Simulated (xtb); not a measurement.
CH2F2, charge -1, doublet, at the geometry of the source list (a state made from the parent by changing its charge; the spin is typed, not shown lowest); GFN2-xTB run with xtb.

Input for xtb:
```
$ xtb mol.xyz --gfn 2 --chrg -1 --uhf 1 --json

# file mol.xyz
5

F     -1.06630000    -0.74440000    -0.06750000
C     -0.00230000     0.07460000     0.00820000
F      1.10940000    -0.67610000    -0.08880000
H     -0.00830000     0.57280000     0.98710000
H     -0.03250000     0.77310000    -0.83900000
```

The log (banner, timings and long lists left out):

```
   ID    Z sym.   atoms
    1    9 F      1, 3
    2    6 C      2
    3    1 H      4, 5

           -------------------------------------------------
          |                Calculation Setup                |
           -------------------------------------------------

           -------------------------------------------------
          |                 G F N 2 - x T B                 |
           -------------------------------------------------

          ...................................................
          :                      SETUP                      :
          :.................................................:
          :  # basis functions                  14          :
          :  # atomic orbitals                  14          :
          :  # shells                            8          :
          :  # electrons                        21          :
          :  max. iterations                   250          :
          :  Hamiltonian                  GFN2-xTB          :
          :  restarted?                      false          :
          :  GBSA solvation                  false          :
          :  PC potential                    false          :
          :  electronic temp.          300.0000000     K    :
          :  accuracy                    1.0000000          :
          :  -> integral cutoff          0.2500000E+02      :
          :  -> integral neglect         0.1000000E-07      :
          :  -> SCF convergence          0.1000000E-05 Eh   :
          :  -> wf. convergence          0.1000000E-03 e    :
          :  Broyden damping             0.4000000          :
          :  net charge                         -1          :
          :  unpaired electrons                  1          :
          ...................................................

 iter      E             dE          RMSdq      gap      omega  full diag
   1    -12.3987898 -0.123988E+02  0.638E+00    1.00       0.0  T
   2    -12.4363460 -0.375561E-01  0.294E+00    0.23       1.0  T
   3    -12.4265632  0.978271E-02  0.500E+00    0.25       1.0  T
   4    -12.4280158 -0.145258E-02  0.476E+00    0.20       1.0  T
   5    -12.4349122 -0.689639E-02  0.375E+00    0.43       1.0  T
   6    -12.4352006 -0.288365E-03  0.337E+00    0.32       1.0  T
   7    -12.4366098 -0.140921E-02  0.287E+00    0.22       1.0  T
   8    -12.4377407 -0.113091E-02  0.246E+00    0.17       1.0  T
   9    -12.4287197  0.902098E-02  0.412E+00    0.14       1.0  T
  10    -12.4423831 -0.136633E-01  0.611E-01    0.05       1.0  T
  11    -12.4427027 -0.319630E-03  0.132E-01    0.03       1.0  T
  12    -12.4423670  0.335637E-03  0.617E-01    0.05       1.0  T
  13    -12.4426779 -0.310828E-03  0.197E-01    0.03       1.0  T
  14    -12.4426781 -0.181990E-06  0.195E-01    0.04       1.0  T
  15    -12.4427115 -0.334706E-04  0.375E-02    0.03       1.2  T
  16    -12.4427119 -0.370484E-06  0.316E-02    0.03       1.4  T
  17    -12.4427128 -0.877204E-06  0.519E-03    0.03       8.6  T
  18    -12.4427128 -0.252762E-07  0.495E-04    0.03      90.4  T
  19    -12.4427128  0.104321E-07  0.336E-03    0.03      13.3  T
  20    -12.4427128 -0.312867E-08  0.284E-03    0.03      15.7  T
  21    -12.4427128 -0.746181E-08  0.516E-05    0.03     866.0  T

   *** convergence criteria satisfied after 21 iterations ***

         :::::::::::::::::::::::::::::::::::::::::::::::::::::
         ::                     SUMMARY                     ::
         :::::::::::::::::::::::::::::::::::::::::::::::::::::
         :: total energy             -12.390823897861 Eh    ::
         :: gradient norm              0.525596726522 Eh/a0 ::
         :: HOMO-LUMO gap              0.032708066416 eV    ::
         ::.................................................::
         :: SCC energy               -12.442712781362 Eh    ::
         :: -> isotropic ES            0.164177221662 Eh    ::
         :: -> anisotropic ES         -0.013320433559 Eh    ::
         :: -> anisotropic XC         -0.013395517332 Eh    ::
         :: -> dispersion             -0.001855142243 Eh    ::
         :: repulsion energy           0.051888883501 Eh    ::
         :: add. restraining           0.000000000000 Eh    ::
         :: total charge              -1.000000000025 e     ::
         :::::::::::::::::::::::::::::::::::::::::::::::::::::

           -------------------------------------------------
          |                Property Printout                |
           -------------------------------------------------

    * Orbital Energies and Occupations

         #    Occupation            Energy/Eh            Energy/eV
      -------------------------------------------------------------
         1        2.0000           -0.5609394             -15.2639
         2        2.0000           -0.5544925             -15.0885
         3        2.0000           -0.3538597              -9.6290
         4        2.0000           -0.3005344              -8.1780
         5        2.0000           -0.2962136              -8.0604
         6        2.0000           -0.2941622              -8.0046
         7        2.0000           -0.2423308              -6.5942
         8        2.0000           -0.2339932              -6.3673
         9        2.0000           -0.2264655              -6.1624
        10        2.0000           -0.1911914              -5.2026
        11        0.6531            0.3803063              10.3487 (HOMO)
        12        0.3469            0.3815083              10.3814 (LUMO)
        13                          0.4041042              10.9962
        14                          0.4724642              12.8564
      -------------------------------------------------------------
                  HL-Gap            0.0012020 Eh            0.0327 eV
             Fermi-level            0.2377324 Eh            6.4690 eV

     #   Z          covCN         q      C6AA      α(0)
     1   9 F        0.785    -0.382    13.300     4.308
     2   6 C        3.414     0.158    20.886     7.017
     3   9 F        0.785    -0.383    13.310     4.309
     4   1 H        0.923    -0.196    10.539     5.077
     5   1 H        0.923    -0.196    10.548     5.079

 Mol. C6AA /au·bohr⁶  :        331.039531
 Mol. C8AA /au·bohr⁸  :       5879.392073
 Mol. α(0) /au        :         25.789758

Wiberg/Mayer (AO) data.
largest (>0.10) Wiberg bond orders for each atom

 ---------------------------------------------------------------------------
     #   Z sym  total        # sym  WBO       # sym  WBO       # sym  WBO
 ---------------------------------------------------------------------------
     1   9 F    0.818 --     2 C    0.752
     2   6 C    3.085 --     4 H    0.791     5 H    0.791     1 F    0.752
                             3 F    0.750
     3   9 F    0.816 --     2 C    0.750
     4   1 H    0.852 --     2 C    0.791
     5   1 H    0.852 --     2 C    0.791
 ---------------------------------------------------------------------------

Topologies differ in total number of bonds
Writing topology from bond orders to xtbtopo.mol

molecular dipole:
                 x           y           z       tot (Debye)
 q only:       -0.018       0.550       0.061
   full:       -0.018       0.467       0.052       1.195
molecular quadrupole (traceless):
                xx          xy          yy          xz          yz          zz
 q only:       -1.625      -0.055       0.187       0.035      -0.138       1.438
  q+dip:       -2.757      -0.084       0.050       0.063      -0.293       2.707
   full:       -2.576      -0.086       0.205       0.056      -0.238       2.371

           -------------------------------------------------
          | TOTAL ENERGY              -12.390823897861 Eh   |
          | GRADIENT NORM               0.525596726522 Eh/α |
          | HOMO-LUMO GAP               0.032708066416 eV   |
           -------------------------------------------------

normal termination of xtb
```
